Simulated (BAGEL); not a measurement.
# HF/def2-SVP (density fitting with svp-jkfit) run of C2N2 (bisisocyanide)

What is the energy difference between two shapes of C2N2 (bisisocyanide) at HF/def2-SVP (density fitting with svp-jkfit)? 

The results are computed with BAGEL 1.2.2.

4 further runs of the same task are left out: 3 that didn't finish, 1 set aside as unsound or not needed.

### Step 1. Starting point

C2N2: 4 atoms, total charge 0, spin state singlet. SMILES: `[C-]#[N+][N+]#[C-]`. Geometry: relaxed at GFN2-xTB.

Bond lengths: C1–N2 1.168 Å, N2–N3 1.267 Å, N3–C4 1.168 Å. Angles: C1–N2–N3 180.0°, N2–N3–C4 180.0°.

### Step 2. Energy and forces at HF/def2-SVP (density fitting with svp-jkfit)

File calc.json:

```json
{ "bagel" : [

{
  "title" : "molecule",
  "basis" : "svp",
  "df_basis" : "svp-jkfit",
  "angstrom" : true,
  "geometry" : [
    { "atom" : "C", "xyz" : [      -0.609790,       1.674090,       0.264450 ] },
    { "atom" : "N", "xyz" : [      -0.214360,       0.588630,       0.092920 ] },
    { "atom" : "N", "xyz" : [       0.214160,      -0.588700,      -0.093000 ] },
    { "atom" : "C", "xyz" : [       0.609980,      -1.674030,      -0.264370 ] }
  ]
},

{
  "title" : "force",
  "method" : [
    { "title" : "hf" }
  ]
}

]}
```

Started as:

```sh
$ BAGEL_NUM_THREADS=1 BAGEL calc.json > calc.out
```

Standard output:

```text
* using 1 threads per process

  ===============================================================
  ===============================================================

  *** Geometry ***

  { "atom" : "C", "xyz" : [     -1.152336,      3.163572,      0.499738 ] },
  { "atom" : "N", "xyz" : [     -0.405082,      1.112349,      0.175593 ] },
  { "atom" : "N", "xyz" : [      0.404704,     -1.112482,     -0.175745 ] },
  { "atom" : "C", "xyz" : [      1.152695,     -3.163458,     -0.499587 ] },

  Number of auxiliary basis functions:      304

  Since a DF basis is specified, we compute 2- and 3-index integrals:
    o Being stored without compression. Storage requirement is 0.008 GB

  Number of basis functions:       56
  Number of electrons      :       26

    * METHOD: MOLECULE                             0.06

  The gradients will be computed analytically.

  *** RHF ***

  === Nuclear Repulsion ===
    82.0790123212

      * DIIS with orbital gradients will be used.

  === RHF iteration (svp) ===
      0       -184.28691150          0.01031750           0.01
      1       -184.33460483          0.00480859           0.01
      2       -184.34005479          0.00306859           0.01
      3       -184.34221302          0.00044240           0.01
      4       -184.34232386          0.00013517           0.01
      5       -184.34233020          0.00001686           0.01
      6       -184.34233029          0.00000268           0.01
      7       -184.34233030          0.00000025           0.01
      8       -184.34233030          0.00000007           0.01
      9       -184.34233030          0.00000001           0.01
     10       -184.34233030          0.00000000           0.01
    * SCF iteration converged.

    * Permanent dipole moment:
           (    0.000068,    -0.000007,     0.000020) a.u.

  * Nuclear energy gradient

    o Atom   0
        x         -0.0100066648
        y          0.0274531809
        z          0.0043408609
    o Atom   1
        x          0.0113142294
        y         -0.0309912171
        z         -0.0049012539
    o Atom   2
        x         -0.0113238246
        y          0.0309586928
        z          0.0048892772
    o Atom   3
        x          0.0100162600
        y         -0.0274206566
        z         -0.0043288842
  * Gradient computed with                              0.34

    * METHOD: FORCE                                0.47

  ===============================================================
```

Run time: 0.68 s. Hardware: 1 thread of Arm Neoverse V2, shared host.

### Step 3. The distorted shape at the same level

File input.json:

```json
{ "bagel" : [

{
  "title" : "molecule",
  "basis" : "svp",
  "df_basis" : "svp-jkfit",
  "angstrom" : true,
  "geometry" : [
    { "atom" : "C", "xyz" : [   -0.738209,    1.635017,    0.175449 ] },
    { "atom" : "N", "xyz" : [   -0.259240,    0.593725,    0.025391 ] },
    { "atom" : "N", "xyz" : [    0.173251,   -0.481517,   -0.178702 ] },
    { "atom" : "C", "xyz" : [    0.492786,   -1.658526,   -0.418979 ] }
  ]
},
{
  "title" : "force",
  "method" : [
    { "title" : "hf" }
  ]
}

]}
```

Started as:

```sh
$ BAGEL_NUM_THREADS=1 BAGEL input.json > input.out
```

Standard output:

```text
* using 1 threads per process

  ===============================================================
  ===============================================================

  *** Geometry ***

  { "atom" : "C", "xyz" : [     -1.395013,      3.089734,      0.331551 ] },
  { "atom" : "N", "xyz" : [     -0.489893,      1.121978,      0.047982 ] },
  { "atom" : "N", "xyz" : [      0.327397,     -0.909935,     -0.337698 ] },
  { "atom" : "C", "xyz" : [      0.931231,     -3.134160,     -0.791756 ] },

  Number of auxiliary basis functions:      304

  Since a DF basis is specified, we compute 2- and 3-index integrals:
    o Being stored without compression. Storage requirement is 0.008 GB

  Number of basis functions:       56
  Number of electrons      :       26

    * METHOD: MOLECULE                             0.06

  The gradients will be computed analytically.

  *** RHF ***

  === Nuclear Repulsion ===
    83.2161876850

      * DIIS with orbital gradients will be used.

  === RHF iteration (svp) ===
      0       -184.25426740          0.01115077           0.01
      1       -184.30047628          0.00750768           0.01
      2       -184.31148289          0.00288977           0.01
      3       -184.31393252          0.00052061           0.01
      4       -184.31404698          0.00024864           0.01
      5       -184.31406202          0.00006707           0.01
      6       -184.31406383          0.00002282           0.01
      7       -184.31406398          0.00000719           0.01
      8       -184.31406399          0.00000295           0.01
      9       -184.31406400          0.00000124           0.01
     10       -184.31406400          0.00000073           0.01
     11       -184.31406400          0.00000043           0.01
     12       -184.31406400          0.00000021           0.01
     13       -184.31406400          0.00000010           0.01
     14       -184.31406400          0.00000004           0.01
     15       -184.31406400          0.00000002           0.01
     16       -184.31406400          0.00000001           0.01
    * SCF iteration converged.

    * Permanent dipole moment:
           (   -0.086889,     0.172147,     0.020667) a.u.

  * Nuclear energy gradient

    o Atom   0
        x          0.0015606935
        y         -0.0090306797
        z         -0.0030647642
    o Atom   1
        x          0.0608212314
        y         -0.1469707264
        z         -0.0252773047
    o Atom   2
        x         -0.1011984553
        y          0.3086643827
        z          0.0599080064
    o Atom   3
        x          0.0388165304
        y         -0.1526629766
        z         -0.0315659374
  * Gradient computed with                              0.34

    * METHOD: FORCE                                0.52

  ===============================================================
```

It took 0.74 s on 1 thread of Arm Neoverse V2, shared host.

### Step 4. What came out

Level: HF/def2-SVP (density fitting with svp-jkfit).

| quantity | value |
| --- | --- |
| first shape: total energy | -184.34233 Eh |
| first shape: dipole moment | 0.00 D |
| first shape: largest force on an atom | 1.715 eV/Å |
| distorted shape: total energy | -184.31406 Eh |
| distorted shape: dipole moment | 0.49 D |
| distorted shape: largest force on an atom | 16.985 eV/Å |
| energy change with the atoms displaced | 0.769 eV |

**Reading.** With the atoms displaced the energy rises by 0.77 eV (74.2 kJ/mol). The first shape isn't relaxed at this level, so the change isn't measured from a minimum. The largest force (first shape) is 1.72 eV/Å: the shape isn't a stationary point for this species at this level.
